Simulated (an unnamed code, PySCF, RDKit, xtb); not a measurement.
# CHO2S: a search for the lowest isomer, part 2 of 2

Task: start from the formula CHO2S (odd number of electrons), draw up candidate structures, narrow them down in stages, and characterise the one that lies lowest at 298.15 K.

xtb, the unnamed code and PySCF; isolated molecules. Earlier steps stand in the parts before.

### Step 12. Free energies and the winner

Energies in kcal/mol from c576a; G adds the thermal terms to the CCSD(T)/def2-SVP + MP2/def2-TZVPP - MP2/def2-SVP energy. The columns left of the relaxed level are at the tight-binding geometries.

| label | SMILES | spin | GFN2-xTB | HF/STO-3G | r2SCAN-D4/def2-SVP | PBE-D3(BJ)/def2-SVP | HF/def2-SVP | MP2/def2-SVP | CCSD(T)/def2-SVP + MP2/def2-TZVPP - MP2/def2-SVP | G | share at equilibrium | T1 |
| --- | --- | --- | --- | --- | --- | --- | --- | --- | --- | --- | --- | --- |
| c576a | O=C(O)[S] | doublet | 0.0 | 0.0 | 0.0 | 0.0 | 0.0 | 0.0 | 0.0 | 0.0 | 100.0 % | 0.024 |
| c195b | O=CO[S] | doublet | 16.9 | 16.3 | 29.2 | 26.6 | 27.0 | 25.6 | 22.1 | 21.4 | < 0.1 % | 0.022 |
| c049b | O=CO[S] | doublet | 13.7 | 13.7 | 28.8 | 27.1 | 25.0 | 25.1 | 22.8 | 22.0 | < 0.1 % | 0.021 |

Lowest found: c576a, `O=C(O)[S]`, a doublet of point group Cs. Bond lengths: C1–O2 1.228 Å, C1–O3 1.342 Å, C1–S4 1.733 Å, O3–H5 0.984 Å. Angles: O2–C1–O3 124.6°, O2–C1–S4 118.7°, O3–C1–S4 116.7°, C1–O3–H5 106.7°.

```xyz
5

C    -1.6646   -1.5228   -2.3905
O    -2.7781   -1.5052   -2.9074
O    -1.4235   -1.8460   -1.1106
S    -0.2897   -1.1049   -3.3600
H    -2.2946   -2.0543   -0.7029
```

### Step 13. Density, orbitals and dipole (PBE0/def2-TZVPD)

input.yaml reads:

```yaml
crystal:
  periodic: [false, false, false]
  atoms:
    - {symbol: C, position_ang: [-1.664552, -1.522762, -2.390503]}
    - {symbol: O, position_ang: [-2.778111, -1.505173, -2.907388]}
    - {symbol: O, position_ang: [-1.423462, -1.845973, -1.110590]}
    - {symbol: S, position_ang: [-0.289728, -1.104859, -3.359985]}
    - {symbol: H, position_ang: [-2.294618, -2.054260, -0.702944]}
basis:
  gaussian: {orbitals: def2-TZVPD}
magnetization: {spin_polarized: true, initial_magnetization: 1}
hamiltonian: {xc: pbe0}
output: {forces: true, orbitals: {seedname: orbitals}}
```

Command:

```
dft run input.yaml --threads 1 --pin off --max-ram 2610MiB --events-out events.jsonl --progress --plain --runs-dir runs
```

What it wrote, shortened:

```text
Warning: RAYON_NUM_THREADS=1 ignored (pool sized by the plan → 1); use --threads N
Functional definition: PBE0
  name "PBE0"
[...]
908 factors; their error is unknown
[...]
mean field -15975.11824781 eV, -587.0747672831 hartree, gradient 1.6e-5 eV, S^2 0.756151; 1 other end points of the search recorded, 0 dependent functions left out
[...]
reference -15975.11829173 eV, -587.0747688971 hartree; 20, 19 occupied and 152, 153 virtual orbitals, 908 factors
Total energy: -15975.11829173 eV, -587.0747688971 hartree
Atom 0 at    -1.664552    -1.522762    -2.390503 Å, force    -1.451373    -0.072313    -0.325410 eV/Å
Atom 1 at    -2.778111    -1.505173    -2.907388 Å, force     1.613628    -0.032690     0.775334 eV/Å
Atom 2 at    -1.423462    -1.845973    -1.110590 Å, force    -0.589190     0.036138    -0.371602 eV/Å
Atom 3 at    -0.289728    -1.104859    -3.359985 Å, force    -0.153465    -0.077572     0.221303 eV/Å
Atom 4 at    -2.294618    -2.054260    -0.702944 Å, force     0.580400     0.146438    -0.299626 eV/Å
Dipole moment:     0.113106    -0.075235     0.321093 e Å
```

Wall time 7.8 s (1 thread of Intel Xeon 6975P-C (Granite Rapids), shared host).

### Step 14. Frequencies after a tight-binding relaxation (GFN2-xTB)

start.xyz reads:

```xyz
5
c576a
C     -1.664552    -1.522762    -2.390503
O     -2.778111    -1.505173    -2.907388
O     -1.423462    -1.845973    -1.110590
S     -0.289728    -1.104859    -3.359985
H     -2.294618    -2.054260    -0.702944
```

Command:

```
xtb start.xyz --gfn 2 --ohess tight --uhf 1
```

What it wrote, shortened:

```text
* xtb version 6.7.1
[...]
          :  # basis functions                  23          :
[...]
          :  # electrons                        23          :
[...]
          :  Hamiltonian                  GFN2-xTB          :
[...]
          :  net charge                          0          :
          :  unpaired electrons                  1          :
[...]
   *** convergence criteria satisfied after 14 iterations ***
[...]
   *** GEOMETRY OPTIMIZATION CONVERGED AFTER 9 ITERATIONS ***
[...]
   *** convergence criteria satisfied after 3 iterations ***
[...]
         ::                     SUMMARY                     ::
         :::::::::::::::::::::::::::::::::::::::::::::::::::::
         :: total energy             -13.988822672668 Eh    ::
         :: gradient norm              0.000369234585 Eh/a0 ::
         :: HOMO-LUMO gap              4.409874874303 eV    ::
         ::.................................................::
         :: SCC energy               -14.070578140221 Eh    ::
         :: -> isotropic ES            0.044704809605 Eh    ::
         :: -> anisotropic ES          0.001978592889 Eh    ::
         :: -> anisotropic XC         -0.002325673384 Eh    ::
         :: -> dispersion             -0.002351835650 Eh    ::
         :: repulsion energy           0.081755467553 Eh    ::
         :: add. restraining           0.000000000000 Eh    ::
         :: total charge              -0.000000000000 e     ::
         :::::::::::::::::::::::::::::::::::::::::::::::::::::
[...]
        12        1.3331           -0.4257948             -11.5865 (HOMO)
        13                         -0.2637349              -7.1766 (LUMO)
[...]
     #   Z          covCN         q      C6AA      α(0)
     1   6 C        2.683     0.388    20.439     7.398
     2   8 O        0.875    -0.369    21.061     6.153
     3   8 O        1.699    -0.352    19.930     6.027
     4  16 S        1.033    -0.009   139.556    19.980
     5   1 H        0.804     0.342     0.607     1.224
[...]
          | TOTAL ENERGY              -13.988822672668 Eh   |
          | TOTAL ENTHALPY            -13.960983357248 Eh   |
          | TOTAL FREE ENERGY         -13.992960550098 Eh   |
          | GRADIENT NORM               0.000369166858 Eh/α |
[...]
```

### Step 15. Electronic excitations (TD-PBE0/def2-SVPD)

run.py reads:

```python
from pyscf import gto, dft, tdscf

mol = gto.M(
    atom=[
    ('C', (-1.664552, -1.522762, -2.390503)),
    ('O', (-2.778111, -1.505173, -2.907388)),
    ('O', (-1.423462, -1.845973, -1.110590)),
    ('S', (-0.289728, -1.104859, -3.359985)),
    ('H', (-2.294618, -2.054260, -0.702944)),
],
    verbose=3,
    charge=0,
    max_memory=1860,
    spin=1,
    basis='def2-svpd',
)

mf = dft.UKS(mol)
mf.xc = 'pbe0'
mf = mf.density_fit(auxbasis='def2-universal-jkfit')
mf.grids.level = 2
mf.max_cycle = 100
mf.kernel()
if not mf.converged:
    mf = mf.newton().run(mf.mo_coeff, mf.mo_occ)

e_tot = mf.e_tot
print('E(%s) = %.9f' % ('PBE0', e_tot))

td = mf.TDA()
td.nstates = 5
td.kernel()
td.analyze()
roots = td.e * 27.211386
osc = td.oscillator_strength()
print('state   eV      nm      f')
for i, (w, f) in enumerate(zip(roots, osc), 1):
    print('%3d %9.4f %8.1f %9.5f' % (i, w, 1239.842 / w, f))
```

Command:

```
OMP_NUM_THREADS=1 python run.py
```

What it wrote:

```text
WARN: HOMO -0.282716474096137 >= LUMO -0.282716474096137

converged SCF energy = -586.733820732475  <S^2> = 0.75497471  2S+1 = 2.0049685
E(PBE0) = -586.733820732
Excitation energies (eV)
[0.66231092 2.45501882 3.69805792 4.90300366 5.21177373]

** Excitation energies and oscillator strengths **
state   eV      nm      f
  1    0.6623   1872.0   0.00001
  2    2.4550    505.0   0.01741
  3    3.6981    335.3   0.00014
  4    4.9030    252.9   0.00542
  5    5.2118    237.9   0.00267
```

The roots found:

| excited state | energy (eV) | strength |
| --- | --- | --- |
| 1 | 0.662 | 0.0000 |
| 2 | 2.455 | 0.0174 |
| 3 | 3.698 | 0.0001 |
| 4 | 4.903 | 0.0054 |
| 5 | 5.212 | 0.0027 |

### Step 16. The cation at the same geometry (PBE0/def2-TZVPD)

Changes to input.yaml since step 13:

```diff
@@ -9,5 +9,6 @@
 basis:
-  gaussian: {orbitals: def2-TZVPD}
-magnetization: {spin_polarized: true, initial_magnetization: 1}
-hamiltonian: {xc: pbe0}
-output: {forces: true, orbitals: {seedname: orbitals}}
+  gaussian:
+    orbitals: def2-TZVPD
+total_charge: 1
+hamiltonian:
+  xc: pbe0
```

Command:

```
dft run input.yaml --threads 1 --pin off --max-ram 2610MiB --events-out events.jsonl --progress --plain --runs-dir runs
```

What it wrote:

```text
Warning: RAYON_NUM_THREADS=1 ignored (pool sized by the plan → 1); use --threads N
[... 2 set-up lines as earlier in the session ...]
  parameter a = 0.25
  parameter kappa = 0.804
  parameter beta = 0.06672455060314922
  exchange = (1 - a)*pbe_x(kappa = kappa, mu = beta*pi^2/3) + a*exact_x
  correlation = pbe_c(beta = beta)
908 factors; their error is unknown
mean field evaluation 1: about -15937.6204 eV, gradient 1.1e2 eV
mean field evaluation 2: about -15645.4779 eV, gradient 3.3e2 eV
mean field evaluation 4: about -15963.3789 eV, gradient 1.2e1 eV
mean field evaluation 8: about -15963.6924 eV, gradient 5.3e-1 eV
mean field evaluation 16: about -15963.7339 eV, gradient 1.1e-3 eV
mean field -15963.73391682 eV, -586.6564008356 hartree, gradient 5.3e-5 eV, S^2 0.000000; 1 other end points of the search recorded, 0 dependent functions left out
reference -15963.73394767 eV, -586.6564019695 hartree; 19, 19 occupied and 153, 153 virtual orbitals, 908 factors
Total energy: -15963.73394767 eV, -586.6564019695 hartree
```

Wall time 2.9 s (1 thread of Intel Xeon 6975P-C (Granite Rapids), shared host).

Difference from the parent: 11.38 eV. Only this spin of the product was run; a higher spin can lie lower.

### Step 17. The anion at the same geometry (PBE0/def2-TZVPD)

Changes to input.yaml since step 16:

```diff
@@ -9,6 +9,5 @@
 basis:
-  gaussian:
-    orbitals: def2-TZVPD
-total_charge: 1
-hamiltonian:
-  xc: pbe0
+  gaussian: {orbitals: def2-TZVPD}
+total_charge: -1
+hamiltonian: {xc: {name: PBE0}}
+scf: {lower_state_search: off}
```

Command:

```
dft run input.yaml --threads 1 --pin off --max-ram 2610MiB --events-out events.jsonl --progress --plain --runs-dir runs
```

What it wrote, shortened:

```text
Warning: RAYON_NUM_THREADS=1 ignored (pool sized by the plan → 1); use --threads N
[... 2 set-up lines as earlier in the session ...]
[...]
908 factors; their error is unknown
[...]
mean field -15977.76160736 eV, -587.1719089545 hartree, gradient 1.7e-6 eV, S^2 0.000000; 0 other end points of the search recorded, 0 dependent functions left out
reference -15977.76164489 eV, -587.1719103337 hartree; 20, 20 occupied and 152, 152 virtual orbitals, 908 factors
Total energy: -15977.76164489 eV, -587.1719103337 hartree
Checks for a lower state left out: stability, starts, cluster_reference, orbital_swaps, neighbouring_geometries, increment
```

Wall time 1.6 s (1 thread of Intel Xeon 6975P-C (Granite Rapids), shared host).

Parent less the species with the added electron: 2.64 eV.

### Step 18. The quartet at the same geometry (PBE0/def2-TZVPD)

input.yaml reads:

```yaml
crystal:
  periodic: [false, false, false]
  atoms:
    - symbol: C
      position_ang: [-1.664552, -1.522762, -2.390503]
    - symbol: O
      position_ang: [-2.778111, -1.505173, -2.907388]
    - symbol: O
      position_ang: [-1.423462, -1.845973, -1.110590]
    - symbol: S
      position_ang: [-0.289728, -1.104859, -3.359985]
    - symbol: H
      position_ang: [-2.294618, -2.054260, -0.702944]
basis:
  gaussian:
    orbitals: def2-TZVPD
magnetization:
  spin_polarized: true
  initial_magnetization: 3
hamiltonian:
  xc: pbe0
```

Command:

```
dft run input.yaml --threads 1 --pin off --max-ram 2610MiB --events-out events.jsonl --progress --plain --runs-dir runs
```

What it wrote, shortened:

```text
Warning: RAYON_NUM_THREADS=1 ignored (pool sized by the plan → 1); use --threads N
[... 7 set-up lines as earlier in the session ...]
908 factors; their error is unknown
mean field evaluation 1: about -15960.5468 eV, gradient 4.8e1 eV
mean field evaluation 2: about -15855.9596 eV, gradient 1.4e2 eV
mean field evaluation 4: about -15965.0448 eV, gradient 3.6e1 eV
mean field evaluation 8: about -15970.1614 eV, gradient 1.0e0 eV
mean field evaluation 16: about -15970.2311 eV, gradient 2.1e-3 eV
mean field evaluation 32: about -15970.1115 eV, gradient 9.3e-1 eV
mean field -15970.23105464 eV, -586.8951662468 hartree, gradient 5.8e-6 eV, S^2 3.767375; 4 other end points of the search recorded, 0 dependent functions left out
reference -15970.23110189 eV, -586.8951679829 hartree; 21, 18 occupied and 151, 154 virtual orbitals, 908 factors
Total energy: -15970.23110189 eV, -586.8951679829 hartree
```

Wall time 13 s (1 thread of Intel Xeon 6975P-C (Granite Rapids), shared host); peak memory 0.55 GiB.

It lies 4.89 eV above the doublet.

### Step 19. Stability of the SCF solution (PBE0/def2-SVP)

input.xyz reads:

```xyz
5

C     -1.664552    -1.522762    -2.390503
O     -2.778111    -1.505173    -2.907388
O     -1.423462    -1.845973    -1.110590
S     -0.289728    -1.104859    -3.359985
H     -2.294618    -2.054260    -0.702944
```

input.py reads:

```python
from pyscf import gto, dft

molecule = gto.M(
    atom='input.xyz',
    max_memory=1860,
    spin=1,
    verbose=3,
    basis='def2-svp',
)

calc0 = dft.UKS(molecule)
calc0.xc = 'pbe0'
calc0 = calc0.density_fit(auxbasis='def2-universal-jkfit')
calc0.max_cycle = 100
calc0.grids.level = 3
calc0.kernel()
if not calc0.converged:
    calc0 = calc0.newton().run(calc0.mo_coeff, calc0.mo_occ)

e_tot = calc0.e_tot
print('E(%s) = %.9f' % ('PBE0', e_tot))
mo_i, mo_e, stable_i, stable_e = calc0.stability(internal=True, external=True, return_status=True)
print('stable: internal', stable_i, 'external', stable_e)
```

Command:

```
OMP_NUM_THREADS=1 python input.py
```

What it wrote:

```text
WARN: HOMO -0.282083552781655 >= LUMO -0.282083552781655

converged SCF energy = -586.712371685001  <S^2> = 0.75415409  2S+1 = 2.0041498
E(PBE0) = -586.712371685
<class 'pyscf.df.df_jk.DFUKS'> wavefunction is stable in the internal stability analysis
<class 'pyscf.df.df_jk.DFUKS'> wavefunction is stable in the real -> complex stability analysis
<class 'pyscf.df.df_jk.DFUKS'> wavefunction has an UHF/UKS -> GHF/GKS instability
stable: internal True external False
```

The stability test raises a flag; for an open shell a flag towards a general spinor solution can be the free rotation of the spin.

### Step 20. Outcome

This closing draws on all 2 parts.

| quantity | value |
| --- | --- |
| lowest structure found | O=C(O)[S], doublet, Cs |
| next finalist | O=CO[S], doublet, 21.4 kcal/mol higher in G |
| share at equilibrium, among the finalists | 100.0 % |
| funnel | 56 starts, 29 minima at GFN2-xTB, 5 screening runs, 3 relaxed, 3 ranked |
| harmonic wavenumbers, lowest and highest (PBE-D3(BJ)/def2-SVP) | 307 and 3600 cm⁻¹ |
| rotational constants, same geometry | 0.4001, 0.1779, 0.1232 cm⁻¹ |
| dipole moment (PBE0/def2-TZVPD) | 1.67 D |
| HOMO energy (highest over α and β) (PBE0/def2-TZVPD) | -8.03 eV |
| LUMO energy (lowest over α and β) (PBE0/def2-TZVPD) | -4.80 eV |
| lowest excitation (TD-PBE0/def2-SVPD) | 0.66 eV (f = 0.000) |
| strongest of the states computed, same level | 2.46 eV (f = 0.017) |
| vertical ionisation energy (to the singlet cation) | 11.38 eV |
| vertical electron affinity | 2.64 eV |
| vertical quartet less doublet | +4.89 eV |

In words: The search ends on `O=C(O)[S]`. The margin of 21.4 kcal/mol over the next finalist is beyond the usual error of the last level; it says nothing of structures that weren't ranked. GFN2-xTB, HF/STO-3G, r2SCAN-D4/def2-SVP, PBE-D3(BJ)/def2-SVP, HF/def2-SVP and MP2/def2-SVP already put its bonding pattern lowest among the structures in one piece. A loose complex, [O][C][O].[SH] ‡, lay -2.8 kcal/mol from the best structure in one piece at the screening level; it was neither relaxed nor ranked, and may be the true minimum. The stability test raises a flag; for an open shell a flag towards a general spinor solution can be the free rotation of the spin. Lowest found is not proven lowest: the search is finite, and each finalist counts with one conformer.

‡ marks the bonded skeleton alone, with all bonds drawn single: no Lewis structure was assigned that passes a check against the bond lengths.
